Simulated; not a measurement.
Nudged elastic band run: BH₃O

The input (input.yaml):

```yaml
crystal:
  periodic: [false, false, false]
  atoms:
    - { symbol: B, position_ang: [0.363692, -0.015379, 0.074728] }
    - { symbol: O, position_ang: [0.578199, -0.116913, 1.401545] }
    - { symbol: H, position_ang: [-0.234776, -0.208674, 1.914602] }
    - { symbol: H, position_ang: [1.347252, 0.101551, -0.611911] }
    - { symbol: H, position_ang: [-0.756868, -0.041983, -0.382365] }
basis:
  gaussian: { orbitals: cc-pVDZ }
hamiltonian:
  xc: cam_b3lyp
  dispersion: d4
neb:
  order_check: false
  images: 7
  f_tol: 0.05
  max_iterations: 60
  final_atoms:
    - { symbol: B, position_ang: [-0.07582346, 0.02796605, -0.66160636] }
    - { symbol: O, position_ang: [0.65754072, -0.03435902, 0.80165646] }
    - { symbol: H, position_ang: [0.32573952, -0.18117998, 1.71102962] }
    - { symbol: H, position_ang: [1.62317561, -0.01470028, 0.76494453] }
    - { symbol: H, position_ang: [-1.23313339, -0.07912477, -0.21942525] }
  initial_path:
    images:
      - { positions_ang: [[0.363692, -0.015379, 0.074728], [0.578199, -0.116913, 1.401545], [-0.234776, -0.208674, 1.914602], [1.347252, 0.101551, -0.611911], [-0.756868, -0.041983, -0.382365]] }
      - { positions_ang: [[0.27311465, -0.01355578, 0.05563966], [0.66393094, -0.08406233, 1.38106225], [-0.17331899, -0.22225851, 1.85054909], [1.35824428, 0.07478984, -0.45395694], [-0.82447188, -0.03631122, -0.43669505]] }
      - { positions_ang: [[0.18253731, -0.01173256, 0.03655131], [0.74966288, -0.05121166, 1.36057949], [-0.11186198, -0.23584302, 1.78649618], [1.36923655, 0.04802868, -0.29600289], [-0.89207577, -0.03063944, -0.49102509]] }
      - { positions_ang: [[0.09195996, -0.00990934, 0.01746297], [0.83539482, -0.01836098, 1.34009674], [-0.05040496, -0.24942753, 1.72244327], [1.38022883, 0.02126752, -0.13804883], [-0.95967965, -0.02496767, -0.54535514]] }
      - { positions_ang: [[0.00138262, -0.00808612, -0.00162537], [0.92112676, 0.01448969, 1.31961399], [0.01105205, -0.26301204, 1.65839035], [1.3912211, -0.00549364, 0.01990522], [-1.02728353, -0.01929589, -0.59968519]] }
      - { positions_ang: [[-0.0179189, 0.00092692, -0.16662062], [0.85523025, 0.00227751, 1.19012461], [0.08972392, -0.24255403, 1.67155017], [1.44920973, -0.0077953, 0.20616505], [-1.078746, -0.03425311, -0.5046202]] }
      - { positions_ang: [[-0.03722042, 0.00993996, -0.33161587], [0.78933374, -0.00993466, 1.06063523], [0.16839578, -0.22209601, 1.68470999], [1.50719836, -0.01009696, 0.39242488], [-1.13020846, -0.04921033, -0.40955522]] }
      - { positions_ang: [[-0.05652194, 0.018953, -0.49661112], [0.72343723, -0.02214684, 0.93114584], [0.24706765, -0.20163799, 1.6978698], [1.56518699, -0.01239862, 0.57868471], [-1.18167092, -0.06416755, -0.31449024]] }
      - { positions_ang: [[-0.07582346, 0.02796605, -0.66160636], [0.65754072, -0.03435902, 0.80165646], [0.32573952, -0.18117998, 1.71102962], [1.62317561, -0.01470028, 0.76494453], [-1.23313339, -0.07912477, -0.21942525]] }
```

Run as:

```bash
$ dft run input.yaml --threads 1 --pin off --max-ram 2048MiB --backend cpu --events-out ev --progress --plain --runs-dir out
```

Output, in part (warnings, iteration lines, the closing report on the highest movable image, with atoms numbered from 0):

```
NEB end point (image 0): max|allowed force component| = 1.417e-2 eV/Å (the criterion of neb.relax_end_points is 1.000e-2)
NEB end point (image 8): max|allowed force component| = 6.989e-3 eV/Å (the criterion of neb.relax_end_points is 1.000e-2)
NEB iter   1: max|band force component| = 8.344e0 eV/Å  barrier→ = 6.6086 eV  barrier← = 1.7658 eV  Δτ_max = 0.1934 Å  (214 SCF iters)
NEB iter   2: max|band force component| = 5.051e0 eV/Å  barrier→ = 5.5749 eV  barrier← = 0.7321 eV  Δτ_max = 0.2000 Å  (196 SCF iters)
NEB iter   3: max|band force component| = 3.894e0 eV/Å  barrier→ = 5.3951 eV  barrier← = 0.5523 eV  Δτ_max = 0.1875 Å  (192 SCF iters)
NEB iter   4: max|band force component| = 1.943e0 eV/Å  barrier→ = 5.2566 eV  barrier← = 0.4138 eV  Δτ_max = 0.0743 Å  (195 SCF iters)
NEB iter   5: max|band force component| = 7.072e-1 eV/Å  barrier→ = 5.1974 eV  barrier← = 0.3546 eV  Δτ_max = 0.1065 Å  (174 SCF iters)
NEB iter   6: max|band force component| = 5.431e-1 eV/Å  barrier→ = 5.1448 eV  barrier← = 0.3020 eV  Δτ_max = 0.1818 Å  (179 SCF iters)
NEB iter   7: max|band force component| = 8.560e-1 eV/Å  barrier→ = 5.1418 eV  barrier← = 0.2991 eV  Δτ_max = 0.0954 Å  (202 SCF iters)
NEB iter   8: max|band force component| = 6.004e-1 eV/Å  barrier→ = 5.0832 eV  barrier← = 0.2404 eV  CI = image 6  Δτ_max = 0.0945 Å  (182 SCF iters)
NEB iter   9: max|band force component| = 5.674e-1 eV/Å  barrier→ = 5.1474 eV  barrier← = 0.3046 eV  CI = image 6  Δτ_max = 0.0998 Å  (183 SCF iters)
NEB iter  10: max|band force component| = 9.643e-1 eV/Å  barrier→ = 5.1462 eV  barrier← = 0.3035 eV  CI = image 6  Δτ_max = 0.0501 Å  (184 SCF iters)
NEB iter  11: max|band force component| = 2.338e-1 eV/Å  barrier→ = 5.1472 eV  barrier← = 0.3045 eV  CI = image 6  Δτ_max = 0.0197 Å  (175 SCF iters)
NEB iter  12: max|band force component| = 1.322e-1 eV/Å  barrier→ = 5.1472 eV  barrier← = 0.3044 eV  CI = image 6  Δτ_max = 0.0061 Å  (172 SCF iters)
NEB iter  13: max|band force component| = 9.162e-2 eV/Å  barrier→ = 5.1469 eV  barrier← = 0.3041 eV  CI = image 6  Δτ_max = 0.0037 Å  (170 SCF iters)
NEB iter  14: max|band force component| = 2.449e-2 eV/Å  barrier→ = 5.1468 eV  barrier← = 0.3040 eV  CI = image 6  Δτ_max = 0.0000 Å  (328 SCF iters)
Total energy: -2766.73537709 eV, -101.6756497474 hartree
Atom 0 at     0.101557     0.037536    -0.447533 Å, force    -0.002236    -0.008699    -0.006123 eV/Å
Atom 1 at     0.640255     0.243515     1.049883 Å, force     0.012639     0.018748    -0.005561 eV/Å
Atom 2 at     0.273839    -0.323209     1.762022 Å, force    -0.001676    -0.015914     0.010432 eV/Å
Atom 3 at     1.390740    -0.136318     0.388369 Å, force    -0.009972     0.001804     0.003887 eV/Å
Atom 4 at    -1.108892    -0.102922    -0.356142 Å, force     0.001245     0.004062    -0.002635 eV/Å
Dipole moment:    -0.069490    -0.227274     0.746815 e Å
```

The run converged. Neighbouring images differ by up to 1.5 eV, so the band resolves the path poorly. A vibrational analysis at the climbing image gives one clearly imaginary mode, 1226i cm⁻¹: a first-order saddle point. The orbitals stay closed-shell, which can raise the energy where a bond breaks towards radicals; this wasn't checked here.

Final band (atoms are numbered from 1 in the order of the input):

| image | path coordinate (Å) | energy (eV) | B1–H4 (Å) | O2–H4 (Å) |
| --- | --- | --- | --- | --- |
| 0 | 0.00 | 0.00 | 1.21 | 2.17 |
| 1 | 0.27 | 0.17 | 1.20 | 2.08 |
| 2 | 0.54 | 0.65 | 1.20 | 1.96 |
| 3 | 0.81 | 1.56 | 1.20 | 1.78 |
| 4 | 1.08 | 3.04 | 1.24 | 1.54 |
| 5 | 1.35 | 4.58 | 1.35 | 1.30 |
| 6 | 1.62 | 5.15 | 1.55 | 1.07 |
| 7 | 1.99 | 4.92 | 1.96 | 0.97 |
| 8 | 2.36 | 4.84 | 2.22 | 0.97 |

Run time: 80 s on 1 thread of Arm Neoverse V1, on a shared host, peak memory 0.086 GiB.
